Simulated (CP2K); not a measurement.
# CH4FSi (SMILES C[SiH]F) at GFN1-xTB

Aim: the vertical doublet–quartet gap of CH4FSi at GFN1-xTB, from 2 runs. 

The calculation is run with CP2K 2026.2.

3 further runs of the same task are left out: 1 that didn't finish, 2 set aside as unsound or not needed.

## (1) Starting point

The species is CH4FSi (7 atoms), meant as a doublet with charge 0. SMILES: `C[SiH]F`. Geometry: relaxed at PBE0-D4/def2-TZVP.

Bond lengths: C1–Si2 1.864 Å, Si2–F3 1.609 Å, C1–H4 1.091 Å, C1–H5 1.093 Å, C1–H6 1.094 Å, Si2–H7 1.494 Å. Angles: C1–Si2–F3 108.7°, C1–Si2–H7 111.7°, F3–Si2–H7 106.7°, Si2–C1–H4 111.5°, Si2–C1–H5 109.9°, Si2–C1–H6 110.0°, H4–C1–H5 108.4°, H4–C1–H6 108.5°, H5–C1–H6 108.5°.

## (2) A single-point energy at GFN1-xTB

Contents of molecule.xyz:

```xyz
7

C     -0.653500     0.389500    -0.298000
Si     0.917400    -0.594100    -0.104100
F      0.640700    -1.812800     0.909600
H     -1.444900    -0.207800    -0.754100
H     -0.470200     1.260900    -0.931700
H     -1.000700     0.738300     0.679600
H      2.011300     0.226000     0.498700
```

Contents of job.inp:

```
&GLOBAL
 PROJECT job
 RUN_TYPE ENERGY
 PRINT_LEVEL MEDIUM
&END GLOBAL

&FORCE_EVAL
 METHOD QS
 &DFT
  MULTIPLICITY 2
  UKS T
  ! Quickstep
  &QS
   METHOD XTB
   EPS_DEFAULT 1.0E-10
   &XTB
    GFN_TYPE 1
    CHECK_ATOMIC_CHARGES F
   &END XTB
  &END QS
  ! no periodic images
  &POISSON
   PERIODIC NONE
   POISSON_SOLVER ANALYTIC
  &END POISSON
  ! self-consistent field
  &SCF
   SCF_GUESS ATOMIC
   EPS_SCF 1.0E-07
   MAX_SCF 100
   ADDED_MOS 8
   &DIAGONALIZATION
    ALGORITHM STANDARD
   &END DIAGONALIZATION
   &MIXING
    METHOD DIRECT_P_MIXING
    ALPHA 0.4
   &END MIXING
   &SMEAR ON
    METHOD FERMI_DIRAC
    ELECTRONIC_TEMPERATURE [K] 300
    FIXED_MAGNETIC_MOMENT 1.0
   &END SMEAR
  &END SCF
  ! extra output
  &PRINT
   &MOMENTS
    PERIODIC F
    REFERENCE COM
    MAX_MOMENT 1
   &END MOMENTS
   &MO ON
    ENERGIES T
    OCCUPATION_NUMBERS T
    NDIGITS 6
    &EACH
     QS_SCF 0
    &END EACH
    ADD_LAST NUMERIC
   &END MO
   &HIRSHFELD OFF
   &END HIRSHFELD
  &END PRINT
 &END DFT
 &SUBSYS
  ! vacuum box
  &CELL
   ABC 11.5 11.1 9.8
   PERIODIC NONE
  &END CELL
  &TOPOLOGY
   COORD_FILE_NAME molecule.xyz
   COORD_FILE_FORMAT XYZ
   &CENTER_COORDINATES
   &END CENTER_COORDINATES
  &END TOPOLOGY
 &END SUBSYS
&END FORCE_EVAL
```

Launch:

```sh
$ OMP_NUM_THREADS=1 cp2k.psmp -i job.inp > job.out 2>&1
```

Standard output:

```text
CP2K| version string:                                       CP2K version 2026.2
[...]
 GLOBAL| Method name                                                        CP2K
[...]
 GLOBAL| Run type                                                         ENERGY
[...]
                             - Atoms:                                          7
[...]
                             - Spherical basis functions:                     25
[...]
 Number of electrons:                                                         10
[...]
     1 P_Mix/Diag. 0.40E+00    0.0     0.23581803       -11.2265422704 -1.12E+01
[...]
    22 DIIS/Diag.  0.32E-07    0.0     0.00000004       -11.2631979253 -4.80E-14
  *** SCF run converged in    22 steps ***
[...]
  Fermi energy:                                                -0.27322212374979
[...]
 TB_DIPOLE| Moment [Debye]         -0.06517001       1.20835843      -1.27232543
 TB_DIPOLE| Derivative [a.u.]       0.00000000       0.00000000       0.00000000
[...]
 ENERGY| Total FORCE_EVAL ( QS ) energy [hartree]            -11.263197925310880
[...]
```

Wall time 0.99 s (1 thread of INTEL XEON PLATINUM 8581C at 2.10GHz (Emerald Rapids), shared host); peak memory 0.23 GiB.

## (3) The quartet, same level

molecule.xyz is that of step 2.

Contents of mol.inp:

```
&FORCE_EVAL
  METHOD Quickstep
  &DFT
    MULTIPLICITY 4
    UKS T
    &QS
      METHOD XTB
      EPS_DEFAULT 1.0E-10
      &XTB
        GFN_TYPE 1
        CHECK_ATOMIC_CHARGES F
      &END XTB
    &END QS
    &POISSON
      PERIODIC NONE
      POISSON_SOLVER ANALYTIC
    &END POISSON
    &SCF
      SCF_GUESS ATOMIC
      EPS_SCF 1.0E-07
      MAX_SCF 40
      &OT
        MINIMIZER CG
        PRECONDITIONER FULL_SINGLE_INVERSE
      &END OT
      &OUTER_SCF
        EPS_SCF 1.0E-07
        MAX_SCF 10
      &END OUTER_SCF
    &END SCF
    &PRINT
      &MOMENTS
        PERIODIC F
        REFERENCE COM
        MAX_MOMENT 1
      &END MOMENTS
      &MO_CUBES
        NLUMO 3
        NHOMO -1
        WRITE_CUBE F
      &END MO_CUBES
      &HIRSHFELD OFF
      &END HIRSHFELD
    &END PRINT
  &END DFT
  &SUBSYS
    &CELL
      ABC 11.5 11.1 9.8
      PERIODIC NONE
    &END CELL
    &TOPOLOGY
      COORD_FILE_NAME molecule.xyz
      COORD_FILE_FORMAT XYZ
      &CENTER_COORDINATES
      &END CENTER_COORDINATES
    &END TOPOLOGY
  &END SUBSYS
&END FORCE_EVAL

&GLOBAL
  PROJECT_NAME mol
  RUN_TYPE ENERGY
  PRINT_LEVEL MEDIUM
&END GLOBAL
```

Launch:

```sh
$ OMP_NUM_THREADS=1 cp2k.psmp -i mol.inp -o mol.out
```

Standard output:

```text
CP2K| version string:                                       CP2K version 2026.2
[...]
 GLOBAL| Method name                                                        CP2K
[...]
 GLOBAL| Run type                                                         ENERGY
[...]
                             - Atoms:                                          7
[...]
                             - Spherical basis functions:                     25
[...]
 Number of electrons:                                                         11
[...]
     1 OT CG       0.80E-01    0.0     0.03175707       -10.9225464087 -1.09E+01
[...]
     7 OT CG       0.19E+00    0.0     0.00000010       -10.9731667468 -8.63E-13
  *** SCF run converged in     7 steps ***
[...]
 TB_DIPOLE| Moment [Debye]          0.96330577       1.11998860      -0.80789602
 TB_DIPOLE| Derivative [a.u.]       0.00000000       0.00000000       0.00000000
[...]
 ENERGY| Total FORCE_EVAL ( QS ) energy [hartree]            -10.973166746788799
[...]
```

Run time: 2.5 s. Hardware: 1 thread of INTEL XEON PLATINUM 8581C at 2.10GHz (Emerald Rapids), shared host; peak memory 0.23 GiB.

## (4) Results

Level: GFN1-xTB.

```
                                          quantity         value
                             doublet: total energy  -11.26320 Eh
doublet: dipole moment (from atomic charges alone)        1.76 D
       doublet: HOMO energy (highest over α and β)      -8.62 eV
        doublet: LUMO energy (lowest over α and β)      -8.62 eV
                        doublet: dispersion energy  -4.09 kJ/mol
                             quartet: total energy  -10.97317 Eh
quartet: dipole moment (from atomic charges alone)        1.68 D
       quartet: HOMO energy (highest over α and β)      -4.16 eV
                        quartet: dispersion energy  -4.09 kJ/mol
  vertical energy of the quartet above the doublet      7.892 eV
```

**Reading.** The method runs without spin polarisation, so open shells lack the exchange term that lowers high spin: such gaps come out too high and can have the wrong sign. At this shape the quartet lies 7.89 eV (761 kJ/mol) above the doublet. The dipole (doublet) comes from point charges on the atoms alone, without atomic dipoles, so it is partial. The dipole (quartet) comes from point charges on the atoms alone, without atomic dipoles, so it is partial.
